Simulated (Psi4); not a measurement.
**AlO (SMILES [O]=[Al]): UHF/STO-3G**

Aim: the vertical ionisation energy of AlO at UHF/STO-3G, from 2 runs. The job is set up through a Python script.

The results are computed with Psi4 1.11.

1 further run of the same task is left out (it didn't finish).

## (1) The molecule

AlO has 2 atoms, charge 0, and is taken as a doublet. As SMILES, `[O]=[Al]`. The shape is that of a PBE0-D4/def2-TZVP optimisation.

Bond lengths: O1–Al2 1.620 Å.

## (2) The energy at UHF/STO-3G

The input, calc.py:

```python
import psi4

psi4.set_memory(2200000000)
psi4.set_num_threads(1)
psi4.set_output_file('psi4.out', False)

mol = psi4.geometry("""
0 2
O      0.000000     0.000000    -0.024920
Al     0.000000     0.000000     1.594970
symmetry c1
""")

psi4.set_options({
    'basis': 'STO-3G',
    'reference': 'uhf',
    'puream': True,
    'e_convergence': 1e-09,
    'd_convergence': 1e-08,
    'scf_type': 'pk',
    'maxiter': 100,
})

result, w = psi4.energy('hf', return_wfn=True)
psi4.oeprop(w, 'MAYER_INDICES', 'WIBERG_LOWDIN_INDICES', 'MULLIKEN_CHARGES', title='HF')
print(f'total energy {result:.8f} hartree = {result * 27.211386:.5f} eV')
```

The run is started by

```bash
$ python calc.py
```

psi4.out:

```text
[...]
  Running in c1 symmetry.
[...]
  Nuclear repulsion =   33.974177203192809
[...]
  Multiplicity = 2
[...]
  Nalpha       = 11
  Nbeta        = 10
[...]
    Number of basis functions: 14
[...]
   @UHF iter   1:  -312.40655878704212   -1.13431e+00   3.56031e-02 DIIS/ADIIS
[...]
   @UHF iter  16:  -312.77254539128751   -1.60298e-11   5.57130e-09 DIIS
[...]
   @S^2 Observed:                7.729930851E-01
[...]
    Orbital Energies [Eh]
    ---------------------
    Alpha Occupied:
       1A    -57.678850     2A    -20.036845     3A     -4.636864
       4A     -2.863429     5A     -2.849815     6A     -2.849815
       7A     -1.119812     8A     -0.446619     9A     -0.293339
      10A     -0.293339    11A     -0.202930
    Alpha Virtual:
      12A      0.395496    13A      0.395496    14A      0.708735
    Beta Occupied:
       1A    -57.677253     2A    -20.015636     3A     -4.634417
[...]
  @UHF Final Energy:  -312.77254539128751
   => Energetics <=
    Nuclear Repulsion Energy =             33.9741772031928093
    One-Electron Energy =                -507.6565776604148823
    Two-Electron Energy =                 160.9098550659345221
    Total Energy =                       -312.7725453912875082
  UHF NO Occupations:
  HONO-2 :    9  A 1.9989600
  HONO-1 :   10  A 1.9905376
[...]
 Multipole Moments:
 ------------------------------------------------------------------------------------
     Multipole            Electronic (a.u.)      Nuclear  (a.u.)        Total (a.u.)
 ------------------------------------------------------------------------------------
 L = 1.  Multiply by 2.5417464519 to convert [e a0] to [Debye]
 Dipole X            :         -0.0000000            0.0000000           -0.0000000
 Dipole Y            :          0.0000000            0.0000000            0.0000000
 Dipole Z            :          1.3738306           -0.5640171            0.8098135
 Magnitude           :                                                    0.8098135
[...]
  Mulliken Charges: (a.u.)
   Center  Symbol    Alpha    Beta     Spin     Total
       1     O     4.67158  3.81888  0.85271 -0.49046
       2    AL     6.32842  6.18112  0.14729  0.49046
   Total alpha = 11.00000, Total beta = 10.00000, Total charge =  0.00000
  Mayer Bond Indices:
  Total Bond Index:
  Irrep: 1 Size: 2 x 2
                 1                   2
[...]
```

On the terminal:

```text
total energy -312.77254539 hartree = -8510.97446 eV
```

Wall time 5.1 s (1 thread of Intel Xeon at 2.50GHz (Skylake/Cascade Lake), shared host); peak memory 0.18 GiB.

## (3) The singlet cation: energy and gradient at HF/STO-3G

The input, calc.py:

```python
import psi4

psi4.set_memory('2200 MB')
psi4.set_num_threads(1)
psi4.core.set_output_file('psi4.out', False)

mol = psi4.geometry("""
1 1
O      0.000000     0.000000    -0.024920
Al     0.000000     0.000000     1.594970
symmetry c1
no_reorient
no_com
""")

psi4.set_options(dict(basis='STO-3G', reference='rhf', puream=True, e_convergence=1e-09, d_convergence=1e-08, scf_type='pk'))

E = psi4.gradient('hf')
print('gradient / Eh bohr^-1')
print(E.np.round(6))
for k, v in sorted(psi4.core.scalar_variables().items()):
    print(f'{k:45s} {v:18.10f}')
```

The run is started by

```bash
$ python calc.py
```

psi4.out:

```text
[...]
  Running in c1 symmetry.
[...]
  Nuclear repulsion =   33.974177203192809
[...]
  Multiplicity = 1
[...]
  Nalpha       = 10
  Nbeta        = 10
[...]
    Number of basis functions: 14
[...]
   @RHF iter   1:  -312.04728568279808   -7.75039e-01   4.14563e-02 ADIIS/DIIS
[...]
   @RHF iter  13:  -312.54584952535242   -1.13687e-12   4.50283e-10 DIIS
[...]
    Orbital Energies [Eh]
    ---------------------
    Doubly Occupied:
       1A    -58.189056     2A    -20.524419     3A     -5.112472
       4A     -3.332556     5A     -3.329098     6A     -3.329098
       7A     -1.431638     8A     -0.656747     9A     -0.656747
      10A     -0.618257
[...]
  @RHF Final Energy:  -312.54584952535242
   => Energetics <=
    Nuclear Repulsion Energy =             33.9741772031928093
    One-Electron Energy =                -498.6798789445502393
    Two-Electron Energy =                 152.1598522160049924
    Total Energy =                       -312.5458495253524234
[...]
 Multipole Moments:
 ------------------------------------------------------------------------------------
     Multipole            Electronic (a.u.)      Nuclear  (a.u.)        Total (a.u.)
 ------------------------------------------------------------------------------------
 L = 1.  Multiply by 2.5417464519 to convert [e a0] to [Debye]
 Dipole X            :          0.0000000            0.0000000            0.0000000
 Dipole Y            :          0.0000000            0.0000000            0.0000000
 Dipole Z            :        -35.0130014           38.8059984            3.7929971
 Magnitude           :                                                    3.7929971
[...]
  -Total Gradient:
     Atom            X                  Y                   Z
    ------   -----------------  -----------------  -----------------
       1        0.000000000000     0.000000000000     0.036383560800
       2       -0.000000000000    -0.000000000000    -0.036383560805
[...]
```

On the terminal:

```text
gradient / Eh bohr^-1
[[ 0.        0.        0.036384]
 [-0.       -0.       -0.036384]]
CURRENT ENERGY                                   -312.5458495254
CURRENT REFERENCE ENERGY                         -312.5458495254
DD SOLVATION ENERGY                                 0.0000000000
HF KINETIC ENERGY                                 308.3219715511
HF POTENTIAL ENERGY                              -620.8678210765
HF TOTAL ENERGY                                  -312.5458495254
HF VIRIAL RATIO                                     2.0136995685
NUCLEAR REPULSION ENERGY                           33.9741772032
ONE-ELECTRON ENERGY                              -498.6798789446
PCM POLARIZATION ENERGY                             0.0000000000
PE ENERGY                                           0.0000000000
SCF ITERATION ENERGY                             -312.5458495254
SCF ITERATIONS                                     13.0000000000
SCF TOTAL ENERGY                                 -312.5458495254
TWO-ELECTRON ENERGY                               152.1598522160
```

Wall time 5.4 s (1 thread of Intel Xeon at 2.50GHz (Skylake/Cascade Lake), shared host); peak memory 0.18 GiB.

## (4) What came out

Level: UHF/STO-3G.

| quantity | value |
| --- | --- |
| doublet AlO: total energy | -312.77255 Eh |
| doublet AlO: dipole moment | 2.06 D |
| doublet AlO: HOMO energy (highest over α and β) | -5.52 eV |
| doublet AlO: LUMO energy (lowest over α and β) | 8.49 eV |
| doublet AlO: ⟨S²⟩ | 0.773 |
| singlet cation: total energy | -312.54585 Eh |
| singlet cation: HOMO energy | -16.82 eV |
| singlet cation: LUMO energy | -5.07 eV |
| singlet cation: HOMO–LUMO gap | 11.75 eV |
| singlet cation: largest force on an atom | 1.871 eV/Å |
| vertical ionisation energy (to the singlet cation) | 6.169 eV |

What this shows: Removing an electron at fixed nuclei costs 6.17 eV (595 kJ/mol). Only the singlet of the ionised species was computed; a triplet could lie lower. In a minimal basis such a difference can be off by several eV, whatever the method.
